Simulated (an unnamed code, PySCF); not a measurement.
System: C₄H₅ (charge 0, doublet). It need not be the lowest isomer of its formula. 
Coordinates optimised at B3LYP-D3(BJ)/def2-TZVP (unnamed code):
```
C
H 1 1.0930
H 1 1.0930 2 108.95
C 1 1.5309 2 115.73 3 132.45
H 4 1.0791 1 133.51 2 -64.61
C 4 1.3938 5 135.05 1 -180.00
H 6 1.0818 4 133.11 5 0.00
C 6 1.3938 7 133.11 4 180.00
H 8 1.0791 6 135.05 7 0.00
```
Charge 0, spin multiplicity 2.
Markedly spin-contaminated UHF reference, which strains HF, MP2 and, less, CCSD(T): [CH]1C=CC1.

Wanted: enthalpy of formation at 298 K (from the atomisation energy, B3LYP-D3(BJ)/def2-TZVP harmonic zero-point and thermal terms from PySCF, and the atoms' enthalpies of formation in the G2/97 table; no spin-orbit terms, and no core term in the frozen-core levels), in kJ/mol. Correlated levels leave the core frozen unless marked. UHF or UKS for open shells. Spin-orbit coupling is left out. Non-relativistic. The coupled-cluster limit lacks core correlation, which all-electron functionals hold. CBS marks a two-point X^-3 extrapolation of the correlation energy; Hartree-Fock from the larger set. The bracket is a focal-point correction in the basis named.

```tsv
level	program	enthalpy of formation at 298 K (kJ/mol)	minus last row
PBE0-D4/def2-TZVPD	unnamed code + dftd4	259.7	-78.1
PBE0/def2-TZVPD	unnamed code	271.4	-66.4
PBE0/def2-QZVPP	unnamed code	267.7	-70.1
BHLYP-D3(BJ)/def2-TZVPD	unnamed code + dftd3	422.9	85.1
r2SCANh-D4/def2-TZVPD	unnamed code + dftd4	311.1	-26.7
HSE06/def2-TZVPD	unnamed code	267.4	-70.4
LC-wPBE-D3(BJ)/def2-TZVPD	unnamed code + dftd3	284.5	-53.3
SCS-MP2/6-31G*	unnamed code	648.2	310.4
CCSD/cc-pVDZ	unnamed code	651.7	313.9
RI-MP2/CBS(cc-pVTZ,cc-pVQZ)+[CCSD(T)-MP2]/cc-pVTZ	unnamed code	337.8	0.0
```
